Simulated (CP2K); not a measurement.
# AlHO2 (SMILES [O]=[Al][OH]): r2SCAN0-D3(BJ)/TZVP-MOLOPT-PBE0-GTH (core potential, admm exchange PBEX, admm type ADMMS, ngrids 5)

What is the energy change on altering one bond length of AlHO2 at r2SCAN0-D3(BJ)/TZVP-MOLOPT-PBE0-GTH (core potential, admm exchange PBEX, admm type ADMMS, ngrids 5)? 

The results are computed with CP2K 2026.2.

1 further run of the same task is left out (set aside as unsound or not needed).

**1. The molecule**

AlHO2 has 4 atoms, charge 0, and is taken as a singlet. As SMILES, `[O]=[Al][OH]`. The shape comes from GFN2-xTB, which is rough for such elements, and wasn't checked as a minimum.

Bond lengths: O1–Al2 1.572 Å, Al2–O3 1.628 Å, O3–H4 0.949 Å. Angles: O1–Al2–O3 180.0°, Al2–O3–H4 179.6°.

**2. A single-point energy at r2SCAN0-D3(BJ)/TZVP-MOLOPT-PBE0-GTH (core potential, admm exchange PBEX, admm type ADMMS, ngrids 5)**

File mol.inp:

```
&GLOBAL
   PROJECT_NAME mol
   RUN_TYPE ENERGY
   PRINT_LEVEL MEDIUM
&END GLOBAL

&FORCE_EVAL
   METHOD QS
   &DFT
      BASIS_SET_FILE_NAME BASIS_MOLOPT_UZH
      BASIS_SET_FILE_NAME BASIS_ADMM_UZH
      POTENTIAL_FILE_NAME POTENTIAL_UZH
      CHARGE 0
      MULTIPLICITY 1
      &QS
         METHOD GPW
         EPS_DEFAULT 1.0E-10
      &END QS
      &MGRID
         CUTOFF 550
         REL_CUTOFF 50
         NGRIDS 5
      &END MGRID
      &POISSON
         PERIODIC NONE
         POISSON_SOLVER MULTIPOLE
      &END POISSON
      &SCF
         SCF_GUESS ATOMIC
         EPS_SCF 1.0E-07
         MAX_SCF 40
         &OT ON
            MINIMIZER DIIS
            PRECONDITIONER FULL_SINGLE_INVERSE
         &END OT
         &OUTER_SCF
            EPS_SCF 1.0E-07
            MAX_SCF 10
         &END OUTER_SCF
      &END SCF
      &XC
         &XC_FUNCTIONAL
            &HYB_MGGA_XC_R2SCAN0
            &END HYB_MGGA_XC_R2SCAN0
         &END XC_FUNCTIONAL
         &HF
            FRACTION 0.25
            &SCREENING
               EPS_SCHWARZ 1.0E-09
               SCREEN_ON_INITIAL_P F
            &END SCREENING
            &INTERACTION_POTENTIAL
               POTENTIAL_TYPE COULOMB
            &END INTERACTION_POTENTIAL
            &MEMORY
               MAX_MEMORY 1050
            &END MEMORY
         &END HF
         &VDW_POTENTIAL
            POTENTIAL_TYPE PAIR_POTENTIAL
            &PAIR_POTENTIAL
               TYPE DFTD3(BJ)
               PARAMETER_FILE_NAME dftd3.dat
               REFERENCE_FUNCTIONAL r2SCAN0
               R_CUTOFF 15
            &END PAIR_POTENTIAL
         &END VDW_POTENTIAL
      &END XC
      &AUXILIARY_DENSITY_MATRIX_METHOD
         ADMM_TYPE ADMMS
         EXCH_CORRECTION_FUNC PBEX
      &END AUXILIARY_DENSITY_MATRIX_METHOD
      &PRINT
         &MOMENTS
            PERIODIC F
            REFERENCE COM
            MAX_MOMENT 1
         &END MOMENTS
         &MO_CUBES
            NLUMO 1
            NHOMO -1
            WRITE_CUBE F
         &END MO_CUBES
         &HIRSHFELD OFF
         &END HIRSHFELD
      &END PRINT
   &END DFT
   &SUBSYS
      &CELL
         ABC [angstrom] 10 9.6 8.2
         PERIODIC NONE
      &END CELL
      &COORD
         SCALED T
         O    0.35065350   0.36387969   0.42630305
         Al   0.46383450   0.46686615   0.48238476
         O    0.58111150   0.57354427   0.54048598
         H    0.64934650   0.63612031   0.57369695
      &END COORD
      &KIND O
         BASIS_SET ORB TZVP-MOLOPT-PBE0-GTH-q6
         BASIS_SET AUX_FIT admm-dzp-q6
         POTENTIAL GTH-PBE0-q6
      &END KIND
      &KIND Al
         BASIS_SET ORB TZVP-MOLOPT-PBE0-GTH-q3
         BASIS_SET AUX_FIT admm-dzp-q3
         POTENTIAL GTH-PBE0-q3
      &END KIND
      &KIND H
         BASIS_SET ORB TZVP-MOLOPT-PBE0-GTH-q1
         BASIS_SET AUX_FIT admm-dzp-q1
         POTENTIAL GTH-PBE0-q1
      &END KIND
   &END SUBSYS
&END FORCE_EVAL
```

On the command line:

```console
$ OMP_NUM_THREADS=1 cp2k.psmp -i mol.inp > mol.out 2>&1
```

Standard output:

```text
CP2K| version string:                                       CP2K version 2026.2
[...]
 GLOBAL| Method name                                                        CP2K
[...]
 GLOBAL| Run type                                                         ENERGY
[...]
 DFT| Spin restricted Kohn-Sham (RKS) calculation                            RKS
 DFT| Multiplicity                                                             1
[...]
 DFT| Charge                                                                   0
[...]
 FUNCTIONAL| HYB_MGGA_XC_R2SCAN0:
[...]
 QS| Method:                                                                 GPW
[...]
 QS| Density cutoff [a.u.]:                                                275.0
[...]
 QS| Relative density cutoff [a.u.]:                                        25.0
[...]
                             - Atoms:                                          4
[...]
                             - Spherical basis functions:                     57
[...]
 Number of electrons:                                                         16
[...]
     1 OT DIIS     0.80E-01    4.4     0.20435162       -33.5759332889 -3.36E+01
[...]
    29 OT DIIS     0.80E-01    4.4     0.00000008       -34.6328173673 -2.66E-11
  *** SCF run converged in    29 steps ***
[...]
  Overlap energy of the core charge distribution:               0.00000016440341
  Self energy of the core charge distribution:                -89.23501625351726
  Core Hamiltonian energy:                                     25.23923303408835
  Hartree energy:                                              37.45373666885667
  Exchange-correlation energy:                                 -6.23130508475966
  Hartree-Fock Exchange energy:                                -1.85894795143479
  Dispersion energy:                                           -0.00051794493467
  Total energy:                                               -34.63281736729794
[...]
                     Mulliken Population Analysis
 #  Atom  Element  Kind  Atomic population                           Net charge
       1     O        1          6.757077                             -0.757077
       2     Al       2          1.886060                              1.113940
       3     O        1          6.600006                             -0.600006
       4     H        3          0.756858                              0.243142
 # Total charge                             16.000000                 -0.000000
[...]
  Dipole moment [Debye]
    X=  0.4292069E+01 Y=  0.3766463E+01 Z=  0.1756889E+01  Total=      5.9745091
[...]
 HOMO - LUMO gap [eV] :    5.797236
 ENERGY| Total FORCE_EVAL ( QS ) energy [hartree]            -34.632817367297939
[...]
```

It took 2.1 min on 1 thread of Arm Neoverse V2, shared host; peak memory 1.2 GiB.

**3. The distorted shape at the same level**

File job.inp:

```
&GLOBAL
    PROJECT_NAME job
    RUN_TYPE ENERGY
    PRINT_LEVEL MEDIUM
&END GLOBAL

&FORCE_EVAL
    METHOD QUICKSTEP
    &DFT
        BASIS_SET_FILE_NAME BASIS_MOLOPT_UZH
        BASIS_SET_FILE_NAME BASIS_ADMM_UZH
        POTENTIAL_FILE_NAME POTENTIAL_UZH
        CHARGE 0
        MULTIPLICITY 1
        &QS
            METHOD GPW
            EPS_DEFAULT 1.0E-10
        &END QS
        &MGRID
            CUTOFF 550
            REL_CUTOFF 50
            NGRIDS 5
        &END MGRID
        &POISSON
            PERIODIC NONE
            POISSON_SOLVER MULTIPOLE
        &END POISSON
        &SCF
            SCF_GUESS ATOMIC
            EPS_SCF 1.0E-07
            MAX_SCF 40
            &OT ON
                MINIMIZER DIIS
                PRECONDITIONER FULL_SINGLE_INVERSE
            &END OT
            &OUTER_SCF
                EPS_SCF 1.0E-07
                MAX_SCF 10
            &END OUTER_SCF
        &END SCF
        &XC
            &XC_FUNCTIONAL
                &HYB_MGGA_XC_R2SCAN0
                &END HYB_MGGA_XC_R2SCAN0
            &END XC_FUNCTIONAL
            &HF
                FRACTION 0.25
                &SCREENING
                    EPS_SCHWARZ 1.0E-09
                    SCREEN_ON_INITIAL_P F
                &END SCREENING
                &INTERACTION_POTENTIAL
                    POTENTIAL_TYPE COULOMB
                &END INTERACTION_POTENTIAL
                &MEMORY
                    MAX_MEMORY 1050
                &END MEMORY
            &END HF
            &VDW_POTENTIAL
                POTENTIAL_TYPE PAIR_POTENTIAL
                &PAIR_POTENTIAL
                    TYPE DFTD3(BJ)
                    PARAMETER_FILE_NAME dftd3.dat
                    REFERENCE_FUNCTIONAL r2SCAN0
                    R_CUTOFF 15
                &END PAIR_POTENTIAL
            &END VDW_POTENTIAL
        &END XC
        &AUXILIARY_DENSITY_MATRIX_METHOD
            ADMM_TYPE ADMMS
            EXCH_CORRECTION_FUNC PBEX
        &END AUXILIARY_DENSITY_MATRIX_METHOD
        &PRINT
            &MOMENTS
                PERIODIC F
                REFERENCE COM
                MAX_MOMENT 1
            &END MOMENTS
            &MO_CUBES
                NLUMO 1
                NHOMO -1
                WRITE_CUBE F
            &END MO_CUBES
            &HIRSHFELD OFF
            &END HIRSHFELD
        &END PRINT
    &END DFT
    &SUBSYS
        &CELL
            ABC [angstrom] 10.1 9.7 8.3
            PERIODIC NONE
        &END CELL
        &COORD
            SCALED T
            O    0.34652792   0.36018562   0.42442006
            Al   0.46979683   0.47230510   0.48536789
            O    0.58591267   0.57788345   0.54276910
            H    0.65347208   0.63981438   0.57557994
        &END COORD
        &KIND O
            BASIS_SET ORB TZVP-MOLOPT-PBE0-GTH-q6
            BASIS_SET AUX_FIT admm-dzp-q6
            POTENTIAL GTH-PBE0-q6
        &END KIND
        &KIND Al
            BASIS_SET ORB TZVP-MOLOPT-PBE0-GTH-q3
            BASIS_SET AUX_FIT admm-dzp-q3
            POTENTIAL GTH-PBE0-q3
        &END KIND
        &KIND H
            BASIS_SET ORB TZVP-MOLOPT-PBE0-GTH-q1
            BASIS_SET AUX_FIT admm-dzp-q1
            POTENTIAL GTH-PBE0-q1
        &END KIND
    &END SUBSYS
&END FORCE_EVAL
```

On the command line:

```console
$ OMP_NUM_THREADS=1 cp2k.psmp -i job.inp > job.out 2>&1
```

Standard output:

```text
CP2K| version string:                                       CP2K version 2026.2
[...]
 GLOBAL| Method name                                                        CP2K
[...]
 GLOBAL| Run type                                                         ENERGY
[...]
 DFT| Spin restricted Kohn-Sham (RKS) calculation                            RKS
 DFT| Multiplicity                                                             1
[...]
 DFT| Charge                                                                   0
[...]
 FUNCTIONAL| HYB_MGGA_XC_R2SCAN0:
[...]
 QS| Method:                                                                 GPW
[...]
 QS| Density cutoff [a.u.]:                                                275.0
[...]
 QS| Relative density cutoff [a.u.]:                                        25.0
[...]
                             - Atoms:                                          4
[...]
                             - Spherical basis functions:                     57
[...]
 Number of electrons:                                                         16
[...]
     1 OT DIIS     0.80E-01    4.8     0.19481261       -33.6065954618 -3.36E+01
[...]
    32 OT DIIS     0.80E-01    4.8     0.00000008       -34.6191159639 -2.08E-11
  *** SCF run converged in    32 steps ***
[...]
  Overlap energy of the core charge distribution:               0.00000008286646
  Self energy of the core charge distribution:                -89.23501625351726
  Core Hamiltonian energy:                                     24.99376741822667
  Hartree energy:                                              37.63986356952834
  Exchange-correlation energy:                                 -6.17790970069967
  Hartree-Fock Exchange energy:                                -1.83930815006847
  Dispersion energy:                                           -0.00051293019349
  Total energy:                                               -34.61911596385742
[...]
                     Mulliken Population Analysis
 #  Atom  Element  Kind  Atomic population                           Net charge
       1     O        1          6.776478                             -0.776478
       2     Al       2          1.876649                              1.123351
       3     O        1          6.590851                             -0.590851
       4     H        3          0.756022                              0.243978
 # Total charge                             16.000000                  0.000000
[...]
  Dipole moment [Debye]
    X=  0.4603076E+01 Y=  0.4038476E+01 Z=  0.1885895E+01  Total=      6.4073546
[...]
 HOMO - LUMO gap [eV] :    5.051868
 ENERGY| Total FORCE_EVAL ( QS ) energy [hartree]            -34.619115963857418
[...]
```

Wall time 2.6 min (1 thread of Arm Neoverse V2, shared host); peak memory 1.3 GiB.

**4. Outcome**

Level: r2SCAN0-D3(BJ)/TZVP-MOLOPT-PBE0-GTH (core potential, admm exchange PBEX, admm type ADMMS, ngrids 5).

| quantity | value |
| --- | --- |
| first shape: total energy | -34.63282 Eh |
| first shape: dipole moment | 5.97 D |
| first shape: HOMO energy | -7.68 eV |
| first shape: LUMO energy | -1.88 eV |
| first shape: HOMO–LUMO gap | 5.80 eV |
| first shape: dispersion energy | -1.36 kJ/mol |
| distorted shape: total energy | -34.61912 Eh |
| distorted shape: dipole moment | 6.41 D |
| distorted shape: HOMO energy | -7.30 eV |
| distorted shape: LUMO energy | -2.24 eV |
| distorted shape: HOMO–LUMO gap | 5.05 eV |
| distorted shape: dispersion energy | -1.35 kJ/mol |
| energy change with the O1–Al2 bond stretched from 1.572 to 1.729 Å | 0.373 eV |

What this shows: With the O1–Al2 bond stretched from 1.572 to 1.729 Å the energy rises by 0.37 eV (8.6 kcal/mol). The first shape isn't relaxed at this level, so the change isn't measured from a minimum.
